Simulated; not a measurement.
**One shape, several levels: [H2S2]+**

Aim: a comparison of 5 runs (U-wB97M-V/STO-3G, UB3LYP/STO-3G, USVWN5/STO-3G, RPA@PBE/STO-3G, FCI/STO-3G) of [H2S2]+. 

The calculation is run with an electronic-structure code.

29 further runs of the same task are left out: 29 set aside as unsound or not needed.

## Step 1: The molecule

The species is [H2S2]+ (4 atoms), meant as a doublet with charge +1. The shape is that of a GFN2-xTB optimisation. That shape belongs to the parent species and isn't relaxed for this state.

Bond lengths: S1–S2 2.045 Å, S1–H3 1.340 Å, S2–H4 1.340 Å. Angles: S1–S2–H4 98.2°, S2–S1–H3 98.1°.

## Step 2: The energy at U-wB97M-V/STO-3G (run 1)

Contents of job.yaml:

```yaml
crystal:
  periodic: [false, false, false]
  atoms:
    - {symbol: S, position_ang: [-0.427380, -0.511820, -0.893940]}
    - {symbol: S, position_ang: [-0.422510, 0.717510, 0.740680]}
    - {symbol: H, position_ang: [0.706880, -0.077850, -1.459730]}
    - {symbol: H, position_ang: [0.143010, -0.127830, 1.612990]}
basis:
  gaussian: {orbitals: STO-3G}
magnetization: {spin_polarized: true, initial_magnetization: 1}
total_charge: 1
accuracy: high
hamiltonian: {xc: {name: wB97M-V}}
```

Command:

```
$ dft run job.yaml --threads 1 --pin off --max-ram 2610MiB --events-out events.jsonl --progress --plain --runs-dir runs
```

The log of the run:

```text
Warning: RAYON_NUM_THREADS=1 ignored (pool sized by the plan → 1); use --threads N
Functional definition: wB97M-V
  name "wB97M-V"
  parameter omega = 0.3/bohr
  parameter cx = 0.15
  parameter cx01 = 1.007
  parameter cx10 = 0.259
  parameter css00 = 0.443
  parameter css04 = -1.437
  parameter css10 = -4.535
  parameter css20 = -3.390
  parameter css43 = 4.278
  parameter cos00 = 1.000
  parameter cos10 = 1.358
  parameter cos20 = 2.924
  parameter cos21 = -8.812
  parameter cos60 = -1.390
  parameter cos61 = 9.142
  parameter b = 6.0
  parameter c = 0.01
  gx(w, u) = 1 - cx + cx01*u + cx10*w
  gss(w, u) = css00 + css04*u^4 + css10*w + css20*w^2 + css43*w^4*u^3
  gos(w, u) = cos00 + cos10*w + (cos20 + cos21*u)*w^2 + (cos60 + cos61*u)*w^6
  exchange = spin_sum(e_x_unif_sr(omega)*gx(b97_w, b97_u_x)) + cx*exact_x_sr(omega) + exact_x_lr(omega)
  correlation = spin_sum(e_c_pw_mod_same_spin*gss(b97_w, b97_u_same))
      + integral(e_c_pw_mod_opposite_spin*gos(b97_w_opposite, b97_u_opposite)) + vv10(b, c)
344 factors; integrals over basis functions are off by at most 1.3e-8 eV
130 factors; integrals over basis functions are off by at most 1.0e-9 eV
mean field evaluation 1: about -21456.9582 eV, gradient 5.2e0 eV
mean field evaluation 2: about -21457.2460 eV, gradient 9.3e-1 eV
mean field evaluation 4: about -21457.2402 eV, gradient 2.5e-1 eV
mean field evaluation 8: about -21457.2417 eV, gradient 1.5e-2 eV
mean field evaluation 16: about -21457.2418 eV, gradient 4.0e-5 eV
mean field evaluation 32: about -21457.0687 eV, gradient 3.7e-1 eV
mean field -21457.24175620 eV, -788.5390902996 hartree, gradient 3.8e-8 eV, S^2 0.750381; 2 other end points of the search recorded, 0 dependent functions left out
reference -21457.24175823 eV, -788.5390903741 hartree; 17, 16 occupied and 3, 4 virtual orbitals, 344 factors
Total energy: -21457.24175823 eV, -788.5390903741 hartree
```

Wall time 26 s (1 thread of Arm Neoverse V1, shared host); peak memory 0.47 GiB.

## Step 3: The energy at UB3LYP/STO-3G (run 2)

Contents of input.yaml:

```yaml
crystal:
  periodic: [false, false, false]
  atoms:
    - {symbol: S, position_ang: [-0.427380, -0.511820, -0.893940]}
    - {symbol: S, position_ang: [-0.422510, 0.717510, 0.740680]}
    - {symbol: H, position_ang: [0.706880, -0.077850, -1.459730]}
    - {symbol: H, position_ang: [0.143010, -0.127830, 1.612990]}
basis:
  gaussian:
    orbitals: STO-3G
total_charge: 1
magnetization:
  spin_polarized: true
  initial_magnetization: 1
hamiltonian:
  xc: {name: B3LYP}
accuracy: high
```

Command:

```
$ dft run input.yaml --threads 1 --pin off --max-ram 2610MiB --events-out events.jsonl --progress --plain --runs-dir runs
```

The log of the run:

```text
Warning: RAYON_NUM_THREADS=1 ignored (pool sized by the plan → 1); use --threads N
Functional definition: B3LYP
  name "B3LYP"
  parameter a0 = 0.2
  parameter ax = 0.72
  parameter ac = 0.81
  exchange = (1 - a0 - ax)*slater_x + ax*b88_x + a0*exact_x
  correlation = (1 - ac)*vwn_rpa_c + ac*lyp_c
344 factors; integrals over basis functions are off by at most 1.3e-8 eV
mean field evaluation 1: about -21455.3019 eV, gradient 3.3e0 eV
mean field evaluation 2: about -21455.4108 eV, gradient 1.3e0 eV
mean field evaluation 4: about -21455.4247 eV, gradient 5.3e-1 eV
mean field evaluation 8: about -21455.4179 eV, gradient 1.8e-3 eV
mean field evaluation 16: about -21455.4179 eV, gradient 4.4e-7 eV
mean field -21455.41790983 eV, -788.4720651817 hartree, gradient 8.5e-8 eV, S^2 0.750301; 2 other end points of the search recorded, 0 dependent functions left out
reference -21455.41793473 eV, -788.4720660967 hartree; 17, 16 occupied and 3, 4 virtual orbitals, 344 factors
Total energy: -21455.41793473 eV, -788.4720660967 hartree
```

Wall time 1.8 s (1 thread of Arm Neoverse V1, shared host); peak memory 0.12 GiB.

Runs 3 to 4 aren't shown in full; the table further down has their settings and results.

## Step 4: The energy at FCI/STO-3G (run 5)

Contents of run.yaml:

```yaml
crystal:
  periodic: [false, false, false]
  atoms:
    - {symbol: S, position_ang: [-0.427380, -0.511820, -0.893940]}
    - {symbol: S, position_ang: [-0.422510, 0.717510, 0.740680]}
    - {symbol: H, position_ang: [0.706880, -0.077850, -1.459730]}
    - {symbol: H, position_ang: [0.143010, -0.127830, 1.612990]}
basis:
  gaussian:
    orbitals: STO-3G
magnetization:
  spin_polarized: true
  initial_magnetization: 1
total_charge: 1
accuracy: high
correlation:
  method: fci
  frozen_orbitals: {H: 0, S: 5}
```

Command:

```
$ dft run run.yaml --threads 1 --pin off --max-ram 2610MiB --events-out events.jsonl --progress --plain --runs-dir runs
```

The log of the run (excerpt; [...] marks lines left out):

```text
Warning: RAYON_NUM_THREADS=1 ignored (pool sized by the plan → 1); use --threads N
Functional definition: HF
  name "HF"
[...]
344 factors; integrals over basis functions are off by at most 1.3e-8 eV
[...]
mean field -21422.36937134 eV, -787.2575537932 hartree, gradient 1.9e-8 eV, S^2 0.761483; 3 other end points of the search recorded, 0 dependent functions left out
determinant -21422.36937134 eV, -787.2575537932 hartree, with singles and doubles -21424.30524598 eV, -787.3286958743 hartree
determinant -21422.36813036 eV, -787.2575081882 hartree, with singles and doubles -21424.30426814 eV, -787.3286599391 hartree
determinant -21422.36937134 eV, -787.2575537932 hartree, with singles and doubles -21424.39668287 eV, -787.3320561177 hartree
determinant -21422.36813036 eV, -787.2575081882 hartree, with singles and doubles -21424.39654182 eV, -787.3320509345 hartree
10 core orbitals not correlated: weight in the atoms' cores, before any rotation towards them, 1.000 or more for the frozen orbitals, at most 0.000 for the correlated occupied ones
reference -21422.32221956 eV, -787.2558209973 hartree; 7, 6 occupied and 3, 4 virtual orbitals, 344 factors
state -21424.43290880 eV, -787.3333873960 hartree
Total energy: -21424.43290880 eV, -787.3333873960 hartree
```

Run time: 0.73 s. Hardware: 1 thread of Arm Neoverse V1, shared host.

## Step 5: Overview of the runs

| run | level | frozen core orbitals | energy (Eh) | ⟨S²⟩ | wall time |
| --- | --- | --- | --- | --- | --- |
| 1 | U-wB97M-V/STO-3G | – | -788.539090 | 0.750 | 26 s |
| 2 | UB3LYP/STO-3G | – | -788.472066 | 0.750 | 1.8 s |
| 3 | USVWN5/STO-3G | – | -785.653848 | 0.750 | 1.5 s |
| 4 | RPA@PBE/STO-3G | 10 | -787.402388 | 0.750 | 2.8 s |
| 5 | FCI/STO-3G | 10 | -787.333387 | – | 0.73 s |

## Step 6: Summary of results

| quantity | value |
| --- | --- |
| run 5: total energy | -787.33339 Eh |
| run 5: correlation energy (10 core orbitals frozen) | -77.6 mEh |

What this shows: Totals of different functionals can't be ranked against each other. In runs 1, 2, 3, 4, 5 the basis is minimal, so the values are rough. All runs together took 32 s, the longest 26 s.
